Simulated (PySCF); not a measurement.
# SiHClF (SMILES F[SiH]Cl): UCCSDT/STO-3G

Aim: the vertical ionisation energy of SiHClF at UCCSDT/STO-3G, from 2 runs. Input form: a Python script.

Program for the calculation: PySCF 2.14.0.

4 further runs of the same task are left out: 4 set aside as unsound or not needed.

### Step 1. The molecule

SiHClF has 4 atoms, charge 0, and is taken as a doublet. SMILES: `F[SiH]Cl`. The shape is that of a GFN2-xTB optimisation.

Bond lengths: F1–Si2 1.620 Å, Si2–Cl3 2.009 Å, Si2–H4 1.445 Å. Angles: F1–Si2–Cl3 105.9°, F1–Si2–H4 102.9°, Cl3–Si2–H4 115.7°.

### Step 2. A single-point energy at UCCSDT/STO-3G

File run.py:

```python
from pyscf import gto, scf, cc

mol = gto.M(
    atom=[
    ('F', (-0.992950, -0.342310, 1.062500)),
    ('Si', (-0.204890, -0.223210, -0.347440)),
    ('Cl', (1.732630, -0.546640, 0.075470)),
    ('H', (-0.534790, 1.112160, -0.790530)),
],
    max_memory=1860,
    spin=1,
    verbose=3,
    basis='sto-3g',
)

calc0 = scf.UHF(mol)
calc0.conv_tol = 1e-10
calc0.kernel()
if not calc0.converged:
    calc0 = calc0.newton().run(calc0.mo_coeff, calc0.mo_occ)

mycc = cc.CCSDT(calc0, frozen=11)
mycc.kernel()
e_tot = mycc.e_tot
print(f'total energy: {e_tot:.8f} hartree')
```

Started as:

```
$ OMP_NUM_THREADS=1 python run.py
```

The program printed:

```text
converged SCF energy = -838.82137957759  <S^2> = 0.75269527  2S+1 = 2.0026935
_make_eris_incore_UCCSDT

WARN: A large `blksize_v_aaa` is being used, which may cause large memory consumption
      for storing contraction intermediates. If memory is sufficient, consider using
      `pyscf.cc.uccsdt_highm.UCCSDT` instead.

WARN: A large `blksize_v_aab` is being used, which may cause large memory consumption
      for storing contraction intermediates. If memory is sufficient, consider using
      `pyscf.cc.uccsdt_highm.UCCSDT` instead.

UCCSDT converged
E(UCCSDT) = -838.8875715825551   E_corr = -0.06619200496515987
E_corr(same-spin) = -0.0092565301049522
E_corr(oppo-spin) = -0.0569354748602077
total energy: -838.88757158 hartree
```

Run time: 2.3 s. Hardware: 1 thread of Intel Xeon Platinum 8488C (Sapphire Rapids), shared host; peak memory 0.11 GiB.

### Step 3. The singlet cation at the same level

File input.py:

```python
from pyscf import gto, scf, cc

mol = gto.M(
    atom=[
    ('F', (-0.992950, -0.342310, 1.062500)),
    ('Si', (-0.204890, -0.223210, -0.347440)),
    ('Cl', (1.732630, -0.546640, 0.075470)),
    ('H', (-0.534790, 1.112160, -0.790530)),
],
    max_memory=1860,
    basis='sto-3g',
    verbose=4,
    charge=1,
    spin=0,
)

calc0 = scf.RHF(mol)
calc0.conv_tol = 1e-10
calc0.kernel()
if not calc0.converged:
    calc0 = calc0.newton().run(calc0.mo_coeff, calc0.mo_occ)

mycc = cc.CCSDT(calc0, frozen=11)
mycc.kernel()
e_tot = mycc.e_tot
print('E(%s) = %.9f' % ('CCSDT', e_tot))
```

Started as:

```
$ OMP_NUM_THREADS=1 python input.py
```

The program printed:

```text
PySCF version 2.14.0

[INPUT] num. atoms = 4
[INPUT] num. electrons = 40
[INPUT] charge = 1
[INPUT] spin (= nelec alpha-beta = 2S) = 0
[INPUT] symmetry False subgroup None
[INPUT] Mole.unit = angstrom
[INPUT] Symbol           X                Y                Z      unit          X                Y                Z       unit  Magmom
[INPUT]  1 F     -0.992950000000  -0.342310000000   1.062500000000 AA   -1.876403555387  -0.646872149700   2.007834007350 Bohr   0.0
[INPUT]  2 Si    -0.204890000000  -0.223210000000  -0.347440000000 AA   -0.387185985662  -0.421805768264  -0.656566444719 Bohr   0.0
[INPUT]  3 Cl     1.732630000000  -0.546640000000   0.075470000000 AA    3.274196175205  -1.032999888732   0.142617630621 Bohr   0.0
[INPUT]  4 H     -0.534790000000   1.112160000000  -0.790530000000 AA   -1.010606634156   2.101677806696  -1.493885193252 Bohr   0.0

nuclear repulsion = 141.879665445948
number of shells = 14
number of NR pGTOs = 72
number of NR cGTOs = 24
basis = sto-3g
ecp = {}

******** <class 'pyscf.scf.hf.RHF'> ********
method = RHF
initial guess = minao
damping factor = 0
level_shift factor = 0
DIIS = <class 'pyscf.scf.diis.CDIIS'>
diis_start_cycle = 1
diis_space = 8
diis_damp = 0
SCF conv_tol = 1e-10
SCF conv_tol_grad = None
SCF max_cycles = 50
direct_scf = True
direct_scf_tol = 1e-13
Set gradient conv threshold to 1e-05
Initial guess from minao.
init E= -838.385601585324
  HOMO = -0.475196383912952  LUMO = -0.0981449666414952  gap/eV = 10.26009
cycle= 1 E= -838.415879427258  delta_E= -0.0303  |g|= 0.506  |ddm|= 2.36
  HOMO = -0.594571504985811  LUMO = -0.308201797068866  gap/eV = 7.79252
cycle= 2 E= -838.536024732041  delta_E= -0.12  |g|= 0.261  |ddm|=  1.4
  HOMO = -0.652939379553968  LUMO = -0.250603649149476  gap/eV = 10.94811
cycle= 3 E= -838.561597113752  delta_E= -0.0256  |g|= 0.0367  |ddm|= 0.405
  HOMO = -0.672149305363526  LUMO = -0.235361244369533  gap/eV = 11.88561
cycle= 4 E= -838.562749479952  delta_E= -0.00115  |g|= 0.0147  |ddm|= 0.095
  HOMO = -0.669119917793208  LUMO = -0.235438086069162  gap/eV = 11.80108
cycle= 5 E= -838.563050362842  delta_E= -0.000301  |g|= 0.00476  |ddm|= 0.0615
  HOMO = -0.66889654907386  LUMO = -0.23611309606084  gap/eV = 11.77664
cycle= 6 E= -838.56309101799  delta_E= -4.07e-05  |g|= 0.00117  |ddm|= 0.0256
  HOMO = -0.668939918106539  LUMO = -0.235805074867016  gap/eV = 11.78620
cycle= 7 E= -838.56309317388  delta_E= -2.16e-06  |g|= 0.000334  |ddm|= 0.00571
  HOMO = -0.6689258828744  LUMO = -0.235862937279342  gap/eV = 11.78424
cycle= 8 E= -838.563093378698  delta_E= -2.05e-07  |g|= 9.45e-05  |ddm|= 0.00192
  HOMO = -0.668922780785642  LUMO = -0.235870780919423  gap/eV = 11.78395
cycle= 9 E= -838.563093393607  delta_E= -1.49e-08  |g|= 2.27e-05  |ddm|= 0.000554
  HOMO = -0.668925592565316  LUMO = -0.23587241300137  gap/eV = 11.78398
cycle= 10 E= -838.563093394347  delta_E= -7.39e-10  |g|= 7.37e-06  |ddm|= 0.000112
  HOMO = -0.668926262025147  LUMO = -0.235872640533053  gap/eV = 11.78399
cycle= 11 E= -838.563093394441  delta_E= -9.44e-11  |g|= 1.81e-06  |ddm|= 4.49e-05
  HOMO = -0.668926333558745  LUMO = -0.235872694785083  gap/eV = 11.78399
Extra cycle  E= -838.563093394444  delta_E= -3.18e-12  |g|= 1.05e-06  |ddm|= 4.99e-06
converged SCF energy = -838.563093394444

******** <class 'pyscf.cc.rccsdt.RCCSDT'> ********
RCCSDT nocc = 9, nmo = 13
Allocating only the i<=j<=k part of the T3 amplitude in memory
frozen orbitals 11
max_cycle = 50
conv_tol = 1e-07
conv_tol_normt = 1e-06
diis with the T3 amplitude
diis_space = 6
diis_start_cycle = 0
diis_start_energy_diff = 1e+09
einsum_backend: numpy
_make_eris_incore_RCCSDT
blksize  8    blksize_oovv  4    blksize_oooo  4    blksize_vvvv  1

WARN: A large `blksize` is being used, which may cause large memory consumption
      for storing contraction intermediates. If memory is sufficient, consider using
      `pyscf.cc.rccsdt_highm.RCCSDT` instead.

Approximate memory usage estimate
    T3 memory                82.5 KB
    R3 memory                82.5 KB
    Symmetrized T3 memory    45.0 KB
    ERIs memory               223 KB
    T1-ERIs memory            223 KB
    Intermediates memory      223 KB
    Block workspace           104 KB
    T3 einsum buffer          104 KB
Init t2, MP2 energy = -838.643887653053  E_corr(MP2) -0.080794258609
Init E_corr(RCCSDT) = -0.0807942586087196
cycle =  1  E_corr(RCCSDT) = -0.086468109758  dE = -5.673851149705e-03  norm(d tamps) = 1.00974119e-01
cycle =  2  E_corr(RCCSDT) = -0.107140066269  dE = -2.067195651016e-02  norm(d tamps) = 7.61581278e-02
cycle =  3  E_corr(RCCSDT) = -0.103940389113  dE =  3.199677155660e-03  norm(d tamps) = 6.44674859e-02
cycle =  4  E_corr(RCCSDT) = -0.109472894789  dE = -5.532505676010e-03  norm(d tamps) = 1.95038265e-02
cycle =  5  E_corr(RCCSDT) = -0.111437249054  dE = -1.964354265561e-03  norm(d tamps) = 1.13073816e-02
cycle =  6  E_corr(RCCSDT) = -0.111287102708  dE =  1.501463465488e-04  norm(d tamps) = 5.53539664e-03
cycle =  7  E_corr(RCCSDT) = -0.111191968514  dE =  9.513419425891e-05  norm(d tamps) = 3.37999796e-03
cycle =  8  E_corr(RCCSDT) = -0.111254491732  dE = -6.252321820649e-05  norm(d tamps) = 1.55972469e-03
cycle =  9  E_corr(RCCSDT) = -0.111254967839  dE = -4.761073794657e-07  norm(d tamps) = 9.60560581e-04
cycle = 10  E_corr(RCCSDT) = -0.111295017387  dE = -4.004954765216e-05  norm(d tamps) = 5.78130719e-04
cycle = 11  E_corr(RCCSDT) = -0.111287649450  dE =  7.367936970912e-06  norm(d tamps) = 2.45455233e-04
cycle = 12  E_corr(RCCSDT) = -0.111297746599  dE = -1.009714915555e-05  norm(d tamps) = 1.29830735e-04
cycle = 13  E_corr(RCCSDT) = -0.111300649679  dE = -2.903079952099e-06  norm(d tamps) = 7.87057101e-05
cycle = 14  E_corr(RCCSDT) = -0.111302419970  dE = -1.770290602901e-06  norm(d tamps) = 4.35473774e-05
cycle = 15  E_corr(RCCSDT) = -0.111304211613  dE = -1.791643633800e-06  norm(d tamps) = 2.68837622e-05
cycle = 16  E_corr(RCCSDT) = -0.111305009373  dE = -7.977598220216e-07  norm(d tamps) = 1.63451481e-05
cycle = 17  E_corr(RCCSDT) = -0.111305288954  dE = -2.795811913092e-07  norm(d tamps) = 1.01385947e-05
cycle = 18  E_corr(RCCSDT) = -0.111305494029  dE = -2.050747616583e-07  norm(d tamps) = 6.55311401e-06
cycle = 19  E_corr(RCCSDT) = -0.111305343723  dE =  1.503058535690e-07  norm(d tamps) = 4.71066419e-06
cycle = 20  E_corr(RCCSDT) = -0.111305372971  dE = -2.924825355521e-08  norm(d tamps) = 2.62159897e-06
cycle = 21  E_corr(RCCSDT) = -0.111305345578  dE =  2.739363998139e-08  norm(d tamps) = 1.74131686e-06
cycle = 22  E_corr(RCCSDT) = -0.111305320342  dE =  2.523550844680e-08  norm(d tamps) = 1.14974358e-06
cycle = 23  E_corr(RCCSDT) = -0.111305334023  dE = -1.368087797216e-08  norm(d tamps) = 6.29731130e-07
RCCSDT converged
E(RCCSDT) = -838.6743987284676   E_corr = -0.1113053340232015
E_corr(same-spin) = -0.01902459245727
E_corr(oppo-spin) = -0.0922807415659315
E(CCSDT) = -838.674398728
```

Run time: 1.6 s. Hardware: 1 thread of Intel Xeon Platinum 8488C (Sapphire Rapids), shared host; peak memory 0.11 GiB.

### Step 4. Results

Level: UCCSDT/STO-3G, 11 core orbitals frozen.

| quantity | value |
| --- | --- |
| doublet SiHClF: total energy | -838.88757 Eh |
| doublet SiHClF: dipole moment (Hartree–Fock density) | 2.86 D |
| doublet SiHClF: HOMO energy (Hartree–Fock orbitals) (highest over α and β) | -7.46 eV |
| doublet SiHClF: LUMO energy (Hartree–Fock orbitals) (lowest over α and β) | 4.53 eV |
| doublet SiHClF: correlation energy (11 core orbitals frozen) | -66.2 mEh |
| doublet SiHClF: ⟨S²⟩ of the reference determinant | 0.753 |
| doublet SiHClF: T1 diagnostic | 0.014 |
| singlet cation: total energy | -838.67440 Eh |
| singlet cation: HOMO energy (Hartree–Fock orbitals) | -18.20 eV |
| singlet cation: LUMO energy (Hartree–Fock orbitals) | -6.42 eV |
| singlet cation: HOMO–LUMO gap (Hartree–Fock orbitals) | 11.78 eV |
| singlet cation: correlation energy (11 core orbitals frozen) | -111.3 mEh |
| singlet cation: T1 diagnostic | 0.032 |
| vertical ionisation energy (to the singlet cation) | 5.801 eV |

**Reading.** Removing an electron at fixed nuclei costs 5.80 eV (560 kJ/mol). Only the singlet of the ionised species was computed; a triplet could lie lower. In a minimal basis such a difference can be off by several eV, whatever the method. The T1 diagnostic (singlet cation) of 0.032 is above the customary mark for such species, so a single reference may not serve. Mulliken charges (singlet cation) of the mean-field density run from -0.15 on F1 to +1.22 on Si2; they depend strongly on the basis.
